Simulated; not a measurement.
Input:

Input:
```yaml
crystal:
  periodic: [false, false, false]
  atoms:
    - {symbol: O, position_ang: [-1.03161242, -0.43547658, -0.01906221]}
    - {symbol: C, position_ang: [0.00415137, 0.42058817, 0.00392352]}
    - {symbol: O, position_ang: [1.15861150, 0.10574915, 0.01788813]}
    - {symbol: H, position_ang: [-0.66969788, -1.33749408, -0.02206250]}
    - {symbol: H, position_ang: [-0.37120299, 1.45178455, 0.00791402]}
basis:
  gaussian:
    orbitals: def2-TZVP
magnetization: {spin_polarized: false}
correlation: {method: mp2, electrons: outside_noble_gas}
relax: {f_tol: 0.003, max_steps: 100}
```

Task: What final total energy does it print?

Result: -189.47012 Eh (MP2/def2-TZVP). The basis has 105 functions.
